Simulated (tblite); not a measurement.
**CH5AlF− (SMILES [CH3][AlH2-][F]): GFN2-xTB (coupling 0.02 1/fs, NVTBerendsen dynamics, md temperature 100 K, start temperature 50 K)**

Aim: a short trajectory of CH5AlF−. The job is set up through an ASE script.

Program for the calculation: tblite 0.8.0.

8 further runs of the same task are left out: 1 that didn't finish, 7 set aside as unsound or not needed.

## (1) The molecule

CH5AlF− has 8 atoms, charge -1, and is taken as a singlet. SMILES: `[CH3][AlH2-][F]`. The C1–H4 distance was set to 1.320 Å, away from the relaxed value. The run starts from this shape.

Bond lengths: C1–Al2 2.053 Å, Al2–F3 1.699 Å, C1–H5 1.100 Å, C1–H6 1.099 Å, Al2–H7 1.608 Å, Al2–H8 1.608 Å. Angles: C1–Al2–F3 110.9°, C1–Al2–H7 109.8°, C1–Al2–H8 109.6°, F3–Al2–H7 107.8°, F3–Al2–H8 107.8°, Al2–C1–H5 114.4°, Al2–C1–H6 111.6°, H7–Al2–H8 110.9°, H5–C1–H6 105.1°. A long bond or contact: C1–H4 1.320 Å.

## (2) Molecular dynamics at GFN2-xTB (coupling 0.02 1/fs, NVTBerendsen dynamics, md temperature 100 K, start temperature 50 K)

The input, job.py:

```python
import json
import numpy as np
from ase import Atoms
from tblite.ase import TBLite
from ase.units import Debye
from ase import units
from ase.md.velocitydistribution import MaxwellBoltzmannDistribution, Stationary, ZeroRotation
from ase.md.nvtberendsen import NVTBerendsen

atoms = Atoms(
    symbols=["C", "Al", "F", "H", "H", "H", "H", "H"],
    positions=[
        [-0.575050, 0.862710, -0.276720],
        [0.520040, -0.795690, 0.236950],
        [1.350130, -0.544330, 1.697650],
        [0.135639, 1.964180, -0.431909],
        [-1.363150, 1.127360, 0.443400],
        [-1.096970, 0.721520, -1.233110],
        [1.612240, -1.100940, -0.903200],
        [-0.464320, -2.051050, 0.441050],
    ],
)
start = atoms.get_positions()

atoms.calc = TBLite(method="GFN2-xTB", charge=-1, verbosity=0)
MaxwellBoltzmannDistribution(atoms, temperature_K=50, rng=np.random.default_rng(67))
Stationary(atoms)
ZeroRotation(atoms)
dyn = NVTBerendsen(atoms, timestep=0.5 * units.fs, temperature_K=100, taut=50 * units.fs, trajectory="md.traj", logfile="-", loginterval=20)
dyn.run(200)
print(f"Energy: {atoms.get_potential_energy():.6f} eV")
print(f"Dipole: {np.linalg.norm(atoms.get_dipole_moment()) / Debye:.4f} D")
for a, q in zip(atoms, atoms.get_charges()):
    print(f"{a.symbol}{a.index + 1} {q:+.4f}")
print("Final positions (angstrom):")
for a in atoms:
    print(f"{a.symbol:<2} {a.x:12.6f} {a.y:12.6f} {a.z:12.6f}")
json.dump(dict(energy=atoms.get_potential_energy(), forces=atoms.get_forces().tolist(), dipole=atoms.get_dipole_moment().tolist(), charges=atoms.get_charges().tolist(),
               symbols=atoms.get_chemical_symbols(), start=start.tolist(), final=atoms.positions.tolist()), open("results.json", "w"))
```

Started as:

```sh
$ python job.py
```

The program printed:

```text
Time[ps]      Etot[eV]     Epot[eV]     Ekin[eV]    T[K]
0.0000        -293.5323    -293.5785       0.0463    44.7
0.0100        -293.5634    -293.8346       0.2712   262.3
0.0200        -293.5808    -293.8244       0.2437   235.6
0.0300        -293.6053    -293.8162       0.2109   203.9
0.0400        -293.6171    -293.9075       0.2904   280.8
0.0500        -293.6361    -293.6563       0.0203    19.6
0.0600        -293.6567    -293.8010       0.1443   139.6
0.0700        -293.6708    -293.9974       0.3266   315.9
0.0800        -293.6781    -293.7033       0.0252    24.4
0.0900        -293.6959    -293.9735       0.2776   268.5
0.1000        -293.6999    -293.8549       0.1550   149.9
Energy: -293.854928 eV
Dipole: 4.9077 D
C1 -0.1799
Al2 +0.2876
F3 -0.3630
H4 -0.0679
H5 -0.0328
H6 -0.0397
H7 -0.3165
H8 -0.2878
Final positions (angstrom):
C     -0.583106     0.871199    -0.301244
Al     0.517617    -0.795534     0.247099
F      1.361727    -0.547964     1.695865
H      0.054546     1.902951    -0.256078
H     -1.412968     1.037682     0.400784
H     -1.017429     0.852970    -1.296510
H      1.605286    -1.164132    -0.943222
H     -0.463727    -2.005237     0.465440
```

Run time: 1.6 s. Hardware: 1 thread of Arm Neoverse N1, shared host.

The path in brief:

```tsv
step	potential energy change (eV)	largest force (eV/Å)	temperature (K)
0	0.0000	3.1663	45
20	-0.2561	2.2956	262
40	-0.2459	3.6101	236
60	-0.2377	3.9786	204
80	-0.3290	2.0265	281
100	-0.0778	2.9116	20
120	-0.2225	2.4800	140
140	-0.4189	0.9896	316
160	-0.1248	5.1623	24
180	-0.3950	1.1356	268
200	-0.2764	2.1982	150
```

## (3) Results

Level: GFN2-xTB (coupling 0.02 1/fs, NVTBerendsen dynamics, md temperature 100 K, start temperature 50 K).

```
                          quantity         value
potential energy of the last frame  -10.79897 Eh
```

What this shows: Mulliken charges run from -0.36 on F3 to +0.29 on Al2. The run spans only 100 fs, so it is not equilibrated: the temperature averages 153 K over its second half, against 45 K at the start.
